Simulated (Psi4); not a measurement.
# PBE0/cc-pVTZ run of C2F2 (SMILES FC#CF)

Aim: the vertical ionisation energy of C2F2 at PBE0/cc-pVTZ, from 2 runs. 

The results are computed with Psi4 1.11.

1 further run of the same task is left out (set aside as unsound or not needed).

## (1) The molecule

C2F2: 4 atoms, total charge 0, spin state singlet. As SMILES, `FC#CF`. Geometry: relaxed at PBE0-D4/def2-TZVP.

Bond lengths: F1–C2 1.277 Å, C2–C3 1.184 Å, C3–F4 1.277 Å. Angles: F1–C2–C3 180.0°, C2–C3–F4 180.0°.

## (2) Energy and gradient at PBE0/cc-pVTZ

input.dat

```
memory 1.6 GB

molecule {
  0 1
  F     -0.136400     0.128000     1.852800
  C     -0.033700     0.030200     0.583200
  C      0.061400    -0.060400    -0.593400
  F      0.164100    -0.158200    -1.863000
  units angstrom
  symmetry c1
  no_reorient
  no_com
}

set {
  basis                cc-pVTZ
  reference            rks
  puream               true
  e_convergence        1e-09
  d_convergence        1e-08
  scf_type             pk
  dft_radial_points    99
  dft_spherical_points 590
}

e_tot, wfn = gradient("pbe0", return_wfn=True)
```

Run with:

```
$ psi4 input.dat output.dat -n 1
```

output.dat:

```text
[...]
  Running in c1 symmetry.
[...]
  Nuclear repulsion =   95.510996951943412
[...]
  Multiplicity = 1
[...]
  Nalpha       = 15
  Nbeta        = 15
[...]
    Number of basis functions: 120
[...]
   @RKS iter   1:  -275.46271112566575   -1.75921e-01   4.26041e-03 ADIIS/DIIS
[...]
   @RKS iter   9:  -275.57214236495236   -2.38742e-12   1.31360e-09 DIIS
[...]
    Orbital Energies [Eh]
    ---------------------
    Doubly Occupied:
       1A    -24.853693     2A    -24.853693     3A    -10.324729
       4A    -10.321825     5A     -1.334797     6A     -1.333414
       7A     -0.812836     8A     -0.669021     9A     -0.636624
      10A     -0.552168    11A     -0.552168    12A     -0.530577
      13A     -0.530577    14A     -0.300204    15A     -0.300204
[...]
  @RKS Final Energy:  -275.57214236495236
   => Energetics <=
    Nuclear Repulsion Energy =             95.5109969519434117
    One-Electron Energy =                -569.3600672228232042
    Two-Electron Energy =                 222.1063904330883361
    DFT Exchange-Correlation Energy =     -23.8294625271609171
    Empirical Dispersion Energy =           0.0000000000000000
    VV10 Nonlocal Energy =                  0.0000000000000000
    Total Energy =                       -275.5721423649523558
[...]
 Multipole Moments:
 ------------------------------------------------------------------------------------
     Multipole            Electronic (a.u.)      Nuclear  (a.u.)        Total (a.u.)
 ------------------------------------------------------------------------------------
 L = 1.  Multiply by 2.5417464519 to convert [e a0] to [Debye]
 Dipole X            :         -0.7851812            0.7851812           -0.0000000
 Dipole Y            :          0.8560459           -0.8560459            0.0000000
 Dipole Z            :          0.2891281           -0.2891281            0.0000000
 Magnitude           :                                                    0.0000000
[...]
  -Total Gradient:
     Atom            X                  Y                   Z
    ------   -----------------  -----------------  -----------------
       1        0.000037717349    -0.000036274179    -0.000475352585
       2       -0.000105831404     0.000101934076     0.001337671059
       3        0.000105831404    -0.000101934076    -0.001337671061
       4       -0.000037717349     0.000036274179     0.000475352587
[...]
```

Wall time 19 s (1 thread of Intel Xeon 6975P-C (Granite Rapids), shared host); peak memory 0.74 GiB.

## (3) The doublet cation

c2f2.py

```python
import psi4

psi4.set_memory('1600 MB')
psi4.set_num_threads(1)
psi4.core.set_output_file('c2f2.out', False)

mol = psi4.geometry("""
1 2
F     -0.25775864     0.24188494     3.50128456
C     -0.06368377     0.05706973     1.10208828
C      0.11602918    -0.11413946    -1.12136348
F      0.31010406    -0.29895467    -3.52055977
units au
symmetry c1
""")

psi4.set_options({
    'basis': 'cc-pVTZ',
    'reference': 'uks',
    'puream': True,
    'e_convergence': 1e-09,
    'd_convergence': 1e-08,
    'scf_type': 'pk',
    'dft_radial_points': 99,
    'dft_spherical_points': 590,
    'maxiter': 100,
})

result, w = psi4.gradient('pbe0', molecule=mol, return_wfn=True)
psi4.oeprop(w, 'QUADRUPOLE', 'LOWDIN_CHARGES', 'MAYER_INDICES')
print('gradient / Eh bohr^-1')
print(result.np.round(6))
print(f'energy = {w.energy():.10f} Eh')
for k, v in sorted(psi4.core.scalar_variables().items()):
    print(f'{k:45s} {v:18.10f}')
```

Run with:

```
$ python c2f2.py
```

c2f2.out (excerpt; [...] marks lines left out):

```text
[...]
  Running in c1 symmetry.
[...]
  Nuclear repulsion =   95.510997052494545
[...]
  Multiplicity = 2
[...]
  Nalpha       = 15
  Nbeta        = 14
[...]
    Number of basis functions: 120
[...]
   @UKS iter   1:  -275.11011863652385    1.76672e-01   3.03253e-03 ADIIS/DIIS
[...]
   @UKS iter  11:  -275.16520089617518   -3.52429e-12   3.01173e-09 DIIS
[...]
   @S^2 Observed:                7.519677315E-01
[...]
  @UKS Final Energy:  -275.16520089617518
   => Energetics <=
    Nuclear Repulsion Energy =             95.5109970524945453
    One-Electron Energy =                -559.6628443121305736
    Two-Electron Energy =                 212.5102658281618346
    DFT Exchange-Correlation Energy =     -23.5236194647009604
    Empirical Dispersion Energy =           0.0000000000000000
    VV10 Nonlocal Energy =                  0.0000000000000000
    Total Energy =                       -275.1652008961751790
[...]
  -Total Gradient:
     Atom            X                  Y                   Z
    ------   -----------------  -----------------  -----------------
       1       -0.000000883162    -0.000000260307     0.066994010872
       2       -0.000003492239    -0.000001300066    -0.159748912285
       3        0.000003491930     0.000001299735     0.159748875387
       4        0.000000883471     0.000000260638    -0.066993973974
[...]
 Multipole Moments:
 ------------------------------------------------------------------------------------
     Multipole            Electronic (a.u.)      Nuclear  (a.u.)        Total (a.u.)
 ------------------------------------------------------------------------------------
 L = 1.  Multiply by 2.5417464519 to convert [e a0] to [Debye]
 Dipole X            :          0.0000000           -0.0000000           -0.0000000
 Dipole Y            :         -0.0000000           -0.0000000           -0.0000000
 Dipole Z            :          0.0000003            0.0000000            0.0000003
 Magnitude           :                                                    0.0000003
 L = 2.  Multiply by 1.3450342976 to convert [e a0^2] to [Debye ang]
 Quadrupole XX       :        -13.2669763            0.0000002          -13.2669762
 Quadrupole XY       :         -0.3287473            0.0000001           -0.3287472
[...]
```

On the terminal:

```text
gradient / Eh bohr^-1
[[-1.00000e-06 -0.00000e+00  6.69940e-02]
 [-3.00000e-06 -1.00000e-06 -1.59749e-01]
 [ 3.00000e-06  1.00000e-06  1.59749e-01]
 [ 1.00000e-06  0.00000e+00 -6.69940e-02]]
energy = -275.1652008962 Eh
CURRENT ENERGY                                   -275.1652008962
CURRENT REFERENCE ENERGY                         -275.1652008962
DD SOLVATION ENERGY                                 0.0000000000
DFT FUNCTIONAL TOTAL ENERGY                      -275.1652008962
DFT TOTAL ENERGY                                 -275.1652008962
DFT VV10 ENERGY                                     0.0000000000
DFT XC ENERGY                                     -23.5236194647
GRID ELECTRONS ALPHA                               14.9999999613
GRID ELECTRONS BETA                                13.9999999659
GRID ELECTRONS TOTAL                               28.9999999272
NUCLEAR REPULSION ENERGY                           95.5109970525
ONE-ELECTRON ENERGY                              -559.6628443121
PCM POLARIZATION ENERGY                             0.0000000000
PE ENERGY                                           0.0000000000
SCF ITERATION ENERGY                             -275.1652008962
SCF ITERATIONS                                     11.0000000000
SCF TOTAL ENERGY                                 -275.1652008962
TWO-ELECTRON ENERGY                               212.5102658282
XC GRID RADIAL POINTS                              99.0000000000
XC GRID SPHERICAL POINTS                          590.0000000000
XC GRID TOTAL POINTS                           223764.0000000000
```

It took 25 s on 1 thread of Intel Xeon 6975P-C (Granite Rapids), shared host; peak memory 0.74 GiB.

## (4) What came out

Level: PBE0/cc-pVTZ.

```
                                          quantity          value
                        singlet C2F2: total energy  -275.57214 Eh
                       singlet C2F2: dipole moment         0.00 D
                         singlet C2F2: HOMO energy       -8.17 eV
                         singlet C2F2: LUMO energy        1.14 eV
                       singlet C2F2: HOMO–LUMO gap        9.31 eV
            singlet C2F2: largest force on an atom     0.069 eV/Å
                      doublet cation: total energy  -275.16520 Eh
doublet cation: HOMO energy (highest over α and β)      -17.02 eV
 doublet cation: LUMO energy (lowest over α and β)      -13.96 eV
                              doublet cation: ⟨S²⟩          0.752
          doublet cation: largest force on an atom     8.215 eV/Å
vertical ionisation energy (to the doublet cation)      11.073 eV
```

**Reading.** Removing an electron at fixed nuclei costs 11.07 eV (1068 kJ/mol). The negative HOMO energy of the first species, 8.17 eV, lies 2.90 eV below that difference.
